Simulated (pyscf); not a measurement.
Thermochemistry of product channels of H₃C–GaH–CH₃ + HF on the singlet surface, in kcal/mol, from ωB97M-D3(BJ)/def2-TZVP energies (ideal gas, 1 atm, RRHO with modes under 100 cm⁻¹ raised to 100, one conformer, R ln 2 for chiral ones without a mode under 150 cm⁻¹; H₃C–GaH–CH₃ counted with symmetry number 1 in place of its 2, which raises each ΔG by RT ln 2). PySCF, gas phase, ωB97X-D3(BJ)/def2-SVP geometries.

```json
[
 {"products": "CH₄ + H₃C–GaH–F", "ΔE": "-31.3", "ΔH(298 K)": "-30.4", "ΔG(600 K)": "-28.9", "ΔG(900 K)": "…"},
 {"products": "H₃C–GaH–CH₂–F + H₂", "ΔE": "+29.5", "ΔH(298 K)": "+26.2", "ΔG(600 K)": "+29.4", "ΔG(900 K)": "…"}
]
```

Task: Some entries are withheld; supply them.

Result: 
- CH₄ + H₃C–GaH–F, ΔG(900 K): -27.5
- H₃C–GaH–CH₂–F + H₂, ΔG(900 K): +30.6

These are energies of the channels, which say nothing of barriers. The geometry of H₃C–GaH–F keeps a small imaginary mode (26i cm⁻¹), counted as one of 100 cm⁻¹. H₃C–GaH–CH₂–F lies 40.6 kcal/mol over its isomer H₃C–CH₂–GaH–F (electronic energy, ωB97M-D3(BJ)/def2-TZVP). Elements up to Kr have no core potential and no relativistic terms here.
